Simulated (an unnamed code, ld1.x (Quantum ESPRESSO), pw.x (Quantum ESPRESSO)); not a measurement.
# Cm (Z = 96): one change to the TM potential, in the atom and in the bcc crystal

curium (Cm), norm-conserving Troullier–Martins (Kleinman–Bylander form), made with ld1.x (Quantum ESPRESSO) 7.5 (PBEsol, scalar-relativistic). Core [Rn], reference 5f7 6d1 7s2 7p0. Waves: 7p (bound, empty): rc 3.25 bohr; 6d (bound): rc 3.25 bohr; 5f (bound): rc 1.65 bohr; 7s (bound): rc 3.05 bohr. Local part: the s channel. Core correction: Bessel-smoothed model core inside 1.20 bohr.

Change: wave 7s (bound): rc 3.05 bohr becomes 7s (bound): rc 3.94 bohr.

Cutoffs, loose and tight: the cutoffs (Ry, on a coarse ladder) from which the occupation-weighted sum of valence levels, in a spherical-Bessel basis at the reference potential, stays within 10 and 1 mRy of its value at 400 Ry. They do not see the model core or the augmentation charge, which bear on the density cutoff. Test errors are all-electron minus pseudo excitation energies from the reference, over the configurations 5f7 6d1 7s1 7p0; 5f7 6d1 7s0 7p0; 5f7 6d0 7s0 7p0; 5f7 6d1 7s1 7p1; 5f6 6d0 7s0 7p0; 5f7 6d2 7s1 7p0; 5f8 6d0 7s2 7p0; variants that change the core or the reference have their own tests.

Crystal test: bcc Cm in pw.x 7.5, no spin, 12³ k-points, Fermi–Dirac smearing 0.01 Ry, cutoffs set for each file from its atomic test. The reference is all-electron LAPW (unnamed code) with the same functional, mesh and smearing; V0 and B0 come from Birch–Murnaghan fits to the pressures at five volumes. Errors are pseudo minus all-electron; Δ is the rms difference of the E(V) curves that follow from these fits, minima aligned, over ±6 % about the mean V0. Mesh and smearing are coarse, so the numbers serve the comparison and aren't converged zero-temperature values; the lattice is a test structure that the element need not adopt. Spin polarisation and strong correlation are left out, which matters for this element.

The all-electron pressure does not pass through zero within these volumes, so pressures are compared.

**Question.** Does the change bring the crystal closer to the all-electron result?

**Answer.** The mean pressure error goes from +0.68 to -1.10 GPa, so the change moves the solid further from the all-electron pressures.

| quantity | base | changed |
| --- | --- | --- |
| outcome (atom) | generated | generated |
| cutoff, loose (atom) | 110 Ry | 110 Ry |
| cutoff, tight (atom) | 140 Ry | 140 Ry |
| bound ghosts (atom) | none | none |
| largest test error (meV) (atom) | -2232 over the solved tests; 1 of 7 tests not solved or not reliable | -645 over the solved tests; 1 of 7 tests not solved or not reliable |
| cutoffs in pw.x (Ry) | 170/680 | 170/680 |
| mean pressure error (GPa) | +0.68 | -1.10 |

Base: Atomic configuration tests: 1 of 7 tests not solved or not reliable. Changed file: The largest radius (3.94 bohr) exceeds half the bond length (3.20 bohr), so the spheres overlap, which is one possible source of error among others. Atomic configuration tests: 1 of 7 tests not solved or not reliable. The atomic cutoffs weigh occupied waves only.

Cost: of two of the runs behind this, the shorter took 2.5 s of wall time and the longer 2.6 s, on one thread of Arm Neoverse V1. The machines were shared, so the times are rough.
